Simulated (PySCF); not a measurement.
**Assignment exercise: C5H7N**

Mapped SMILES: `[H]/[N:2]=[CH:3]\[C@:4]12[CH2:5][C@H:6]1[CH2:7]2`. Hydrogens are named by the atom that carries them. Ha(C7) is cis to C5 on the ring; Ha(C5) is cis to C7 on the ring; Hb(C7) is trans to C5 on the ring; Hb(C5) is trans to C7 on the ring.

- B3LYP/pcJ-1 coupling constants (spin–dipole term only in couplings to heteroatoms)
- GIAO PBE0/pcSseg-1 shieldings
- geometry: PBE0-D3(BJ)/def2-SVP
- code: PySCF 2.14.0 with density-fitted response routines
- fast rotation and ring inversion assumed for equivalent nuclei, one computed conformer, relativity neglected, no solvent

δ = σ(ref) − σ, references computed at the same level: $^{13}$C (σ = 184.41 ppm) and $^{1}$H (σ = 31.27 ppm) against TMS.

Problem. Assign these signals to the numbered atoms. $^{13}$C{$^{1}$H} NMR (computed): δ 175.8 (CH), 32.9 (CH2), 16.9 (C), 14.0 (CH).

Solution. 
175.8 → C3, C=N carbon
32.9 → C5/C7, three-membered-ring carbon: a saturated carbon with 2 carbon neighbours and no heteroatom attached
16.9 → C4, three-membered-ring carbon
14.0 → C6, three-membered-ring carbon

Problem. Assign these signals to the numbered atoms. $^{1}$H NMR (400 MHz, computed): δ 10.07 (br s, 1H), 7.84 (s, 1H), 1.72 (m, 2H), 1.68 (m, 1H), 0.92 (t, J = 1.4 Hz, 2H).

Solution. 
| δ (ppm) | atoms | environment | reason |
| --- | --- | --- | --- |
| 10.07 | H(N2) | hydrogen on an imine nitrogen | labile proton, position sensitive to the medium |
| 7.84 | H(C3) | hydrogen on a C=N carbon | – |
| 1.72 | Hb(C5)/Hb(C7) | hydrogen on a three-membered-ring carbon | – |
| 1.68 | H(C6) | hydrogen on a three-membered-ring carbon | – |
| 0.92 | Ha(C5)/Ha(C7) | hydrogen on a three-membered-ring carbon | cyclopropane-type protons are shielded by the ring |

Hb(C5)/Hb(C7) and H(C6) lie closer than the usual error of such a calculation, so a measured spectrum could show them in the other order.

OH/NH shifts are gas-phase values; hydrogen bonding in solution moves them, usually downfield. Multiplet labels drop couplings under 1 Hz and merge nearly equal ones. Unscaled 3J(H,H) at this level run about 10 % above measured values. Shifts are as computed. Against solution values, carbons near 30 ppm lie about +2 ppm off and those near 130 ppm about +5 ppm. Of 1211 compounds with measured shifts, 218 miss one by over three times the rms of a fit or turn the order of signals round; such compounds aren't used in these exercises. Couplings to exchangeable protons are dropped.

Wall time of the runs with 13 atoms in the input: PBE0/pcSseg-1 NMR shielding, 9.5 s; B3LYP/pcJ-1 indirect spin-spin coupling, 27 s. They ran on one thread (processor not recorded). Each time covers all that its run computed.
